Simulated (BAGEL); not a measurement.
**AlH2O (SMILES [O][AlH2]): FCI/STO-3G (density fitting with qzvpp-jkfit)**

What is the vertical ionisation energy of AlH2O at FCI/STO-3G (density fitting with qzvpp-jkfit)? 

The results are computed with BAGEL 1.2.2.

4 further runs of the same task are left out: 2 that didn't finish, 2 set aside as unsound or not needed.

## 1. The system as given

AlH2O: 4 atoms, total charge 0, spin state doublet. SMILES: `[O][AlH2]`. The shape is that of a PBE0-D4/def2-TZVP optimisation.

Bond lengths: O1–Al2 1.727 Å, Al2–H3 1.578 Å, Al2–H4 1.578 Å. Angles: O1–Al2–H3 115.8°, O1–Al2–H4 115.8°, H3–Al2–H4 128.3°.

## 2. A single-point energy at FCI/STO-3G (density fitting with qzvpp-jkfit)

File input.json:

```json
{ "bagel": [

{
  "title": "molecule",
  "basis": "sto-3g",
  "df_basis": "qzvpp-jkfit",
  "angstrom": true,
  "geometry": [
    { "atom": "O", "xyz": [       0.062600,      -0.856300,       1.401400 ] },
    { "atom": "Al", "xyz": [       0.011300,       0.029900,      -0.080400 ] },
    { "atom": "H", "xyz": [      -1.149600,      -0.360800,      -1.076000 ] },
    { "atom": "H", "xyz": [       1.131100,       1.126800,      -0.265300 ] }
  ]
},

{
  "title": "hf",
  "charge": 1
},

{
  "title": "fci",
  "nstate": 1,
  "ncore": 6,
  "nspin": 1
}

]}
```

On the command line:

```
$ BAGEL_NUM_THREADS=1 BAGEL input.json > input.out
```

Log:

```text
* using 1 threads per process

  ===============================================================
  ===============================================================

  *** Geometry ***

  { "atom" : "O", "xyz" : [      0.118297,     -1.618172,      2.648262 ] },
  { "atom" : "Al", "xyz" : [      0.021354,      0.056503,     -0.151934 ] },
  { "atom" : "H", "xyz" : [     -2.172429,     -0.681813,     -2.033345 ] },
  { "atom" : "H", "xyz" : [      2.137469,      2.129343,     -0.501344 ] },

  Number of auxiliary basis functions:      241

  Since a DF basis is specified, we compute 2- and 3-index integrals:
    o Being stored without compression. Storage requirement is 0.000 GB

  Number of basis functions:       16
  Number of electrons      :       23

    * METHOD: MOLECULE                             0.04

  *** RHF ***

  === Nuclear Repulsion ===
    43.7851309715

      * DIIS with orbital gradients will be used.

  === RHF iteration (sto-3g) ===
      0       -313.26136284          0.07189685           0.00
      1       -313.19902933          0.08494763           0.00
      2       -313.62900152          0.01578479           0.00
      3       -313.66230854          0.00473018           0.00
      4       -313.66697474          0.00135714           0.00
      5       -313.66731002          0.00027595           0.00
      6       -313.66731946          0.00002576           0.00
      7       -313.66731954          0.00000303           0.00
      8       -313.66731955          0.00000062           0.00
      9       -313.66731955          0.00000009           0.00
     10       -313.66731955          0.00000006           0.00
     11       -313.66731955          0.00000005           0.00
     12       -313.66731955          0.00000001           0.00
     13       -313.66731955          0.00000000           0.00
    * SCF iteration converged.

    * Permanent dipole moment:
           (   -0.004242,     0.071758,    -0.119729) a.u.

    * METHOD: HF                                   0.06

  ---------------------------
        FCI calculation
  ---------------------------

  Performs exactly the same way as Knowles & Handy 1984 CPL

  o alpha-beta strings
      length:           462
  o size of the space
      determinant space:  52920
      spin-adapted space: 27720

  o single displacement lists (alpha)
      length:          6300
  o single displacement lists (beta)
      length:          7560

     guess   0:   closed 11.111....           open ..1.......

  === FCI iteration ===

      0  0      -313.93339943     1.45e-03      0.05
      1  0      -314.03952981     5.61e-04      0.05
      2  0      -314.04856625     1.83e-04      0.05
      3  0      -314.04939066     5.40e-05      0.05
      4  0      -314.04946001     1.73e-05      0.05
      5  0      -314.04946707     5.91e-06      0.05
      6  0      -314.04946791     2.36e-06      0.05
      7  0      -314.04946807     9.91e-07      0.05
      8  0      -314.04946809     3.61e-07      0.05
      9  0      -314.04946809     1.30e-07      0.05
     10  0      -314.04946809     6.06e-08      0.05
     11  0      -314.04946809     2.56e-08      0.05
     12  0      -314.04946809     1.23e-08      0.05
     13  0      -314.04946809     5.70e-09      0.05
     14  0      -314.04946809     3.51e-09      0.05
     15  0      -314.04946809     3.10e-09      0.05
     16  0      -314.04946809     1.99e-09      0.05
     17  0      -314.04946809     8.06e-10      0.05
     18  0      -314.04946809     2.88e-10      0.05
     19  0      -314.04946809     1.21e-10      0.05
    ** throwing out 1 trial vectors **
     20  0 *    -314.04946809     5.34e-11      0.04

     * ci vector, state   0, <S^2> = 0.7500
       22a222....     0.9298605728
       2aa222.b..    -0.1584382455
       2ba222.a..     0.1321768993
       22aa22.b..     0.1036119088
       22.222a...     0.0929836150
       22ab22.a..     0.0860167318
       2aa222..b.     0.0751799872
       2ba222..a.    -0.0641095059
       a2a222.b..    -0.0537850609
       22a2.2.2..    -0.0527630266

    * METHOD: FCI                                  0.99

  ===============================================================
```

Run time: 1.2 s. Hardware: 1 thread of Arm Neoverse V1, shared host; peak memory 0.1 GiB.

## 3. The singlet cation, same level

File input.json:

```json
{ "bagel": [

{
  "title": "molecule",
  "basis": "sto-3g",
  "df_basis": "qzvpp-jkfit",
  "angstrom": "true",
  "geometry": [
    { "atom": "O", "xyz": [    0.062600,   -0.856300,    1.401400 ] },
    { "atom": "Al", "xyz": [    0.011300,    0.029900,   -0.080400 ] },
    { "atom": "H", "xyz": [   -1.149600,   -0.360800,   -1.076000 ] },
    { "atom": "H", "xyz": [    1.131100,    1.126800,   -0.265300 ] }
  ]
},
{
  "title": "hf",
  "charge": 1
},
{
  "title": "fci",
  "nstate": 1,
  "charge": 1,
  "ncore": 6
}

]}
```

On the command line:

```
$ BAGEL_NUM_THREADS=1 BAGEL input.json > input.out
```

Log:

```text
* using 1 threads per process

  ===============================================================
  ===============================================================

  *** Geometry ***

  { "atom" : "O", "xyz" : [      0.118297,     -1.618172,      2.648262 ] },
  { "atom" : "Al", "xyz" : [      0.021354,      0.056503,     -0.151934 ] },
  { "atom" : "H", "xyz" : [     -2.172429,     -0.681813,     -2.033345 ] },
  { "atom" : "H", "xyz" : [      2.137469,      2.129343,     -0.501344 ] },

  Number of auxiliary basis functions:      241

  Since a DF basis is specified, we compute 2- and 3-index integrals:
    o Being stored without compression. Storage requirement is 0.000 GB

  Number of basis functions:       16
  Number of electrons      :       23

    * METHOD: MOLECULE                             0.04

  *** RHF ***

  === Nuclear Repulsion ===
    43.7851309715

      * DIIS with orbital gradients will be used.

  === RHF iteration (sto-3g) ===
      0       -313.26136284          0.07189685           0.00
      1       -313.19902933          0.08494763           0.00
      2       -313.62900152          0.01578479           0.00
      3       -313.66230854          0.00473018           0.00
      4       -313.66697474          0.00135714           0.00
      5       -313.66731002          0.00027595           0.00
      6       -313.66731946          0.00002576           0.00
      7       -313.66731954          0.00000303           0.00
      8       -313.66731955          0.00000062           0.00
      9       -313.66731955          0.00000009           0.00
     10       -313.66731955          0.00000006           0.00
     11       -313.66731955          0.00000005           0.00
     12       -313.66731955          0.00000001           0.00
     13       -313.66731955          0.00000000           0.00
    * SCF iteration converged.

    * Permanent dipole moment:
           (   -0.004242,     0.071758,    -0.119729) a.u.

    * METHOD: HF                                   0.07

  ---------------------------
        FCI calculation
  ---------------------------

  Performs exactly the same way as Knowles & Handy 1984 CPL

  o alpha-beta strings
      length:           504
  o size of the space
      determinant space:  63504
      spin-adapted space: 19404

  o single displacement lists (alpha)
      length:          7560
  o single displacement lists (beta)
      length:          7560

     guess   0:   closed 11.11.....           open ..1..1....

  === FCI iteration ===

      0  0      -313.68872171     1.13e-03      0.06
      1  0      -313.74848769     4.39e-04      0.06
      2  0      -313.75756529     2.52e-04      0.06
      3  0      -313.76360985     2.64e-04      0.06
      4  0      -313.76739432     1.55e-04      0.06
      5  0      -313.76810695     5.11e-05      0.06
      6  0      -313.76818941     2.10e-05      0.06
      7  0      -313.76820171     7.02e-06      0.07
      8  0      -313.76820307     2.52e-06      0.07
      9  0      -313.76820325     1.15e-06      0.06
     10  0      -313.76820329     6.52e-07      0.07
     11  0      -313.76820331     2.90e-07      0.07
     12  0      -313.76820331     1.27e-07      0.06
     13  0      -313.76820331     5.19e-08      0.07
     14  0      -313.76820331     2.18e-08      0.07
     15  0      -313.76820331     9.17e-09      0.07
     16  0      -313.76820331     3.32e-09      0.07
     17  0      -313.76820331     1.39e-09      0.07
     18  0      -313.76820331     8.94e-10      0.08
     19  0      -313.76820331     8.57e-10      0.08
    ** throwing out 1 trial vectors **
     20  0      -313.76820331     4.81e-10      0.08
    ** throwing out 1 trial vectors **
     21  0      -313.76820331     2.59e-10      0.08
    ** throwing out 1 trial vectors **
     22  0      -313.76820331     1.49e-10      0.08
    ** throwing out 1 trial vectors **
     23  0      -313.76820331     1.05e-10      0.08
    ** throwing out 1 trial vectors **
     24  0 *    -313.76820331     8.34e-11      0.06

     * ci vector, state   0, <S^2> = 0.0000
       22b22a....     0.5966431824
       22a22b....     0.5966431823
       22a2b2....     0.2835152170
       22b2a2....     0.2835152170
       2bb2a2.a..    -0.0927910734
       2aa2b2.b..    -0.0927910734
       22bba2.a..     0.0854743142
       22aab2.b..     0.0854743142
       2ab2a2.b..    -0.0747587346
       2ba2b2.a..    -0.0747587346
       22bab2.a..     0.0572427598
       22aba2.b..     0.0572427598
       22.2a2b...    -0.0550160686
       22.2b2a...    -0.0550160686

    * METHOD: FCI                                  1.72

  ===============================================================
```

Run time: 2 s. Hardware: 1 thread of Arm Neoverse V1, shared host; peak memory 0.12 GiB.

## 4. Outcome

At FCI/STO-3G (density fitting with qzvpp-jkfit), 6 core orbitals frozen:

| quantity | value |
| --- | --- |
| doublet AlH2O: total energy | -314.04947 Eh |
| singlet cation: total energy | -313.76820 Eh |
| vertical ionisation energy (to the singlet cation) | 7.654 eV |

**Reading.** Removing an electron at fixed nuclei costs 7.65 eV (738 kJ/mol). Only the singlet of the ionised species was computed; a triplet could lie lower. In a minimal basis such a difference can be off by several eV, whatever the method.
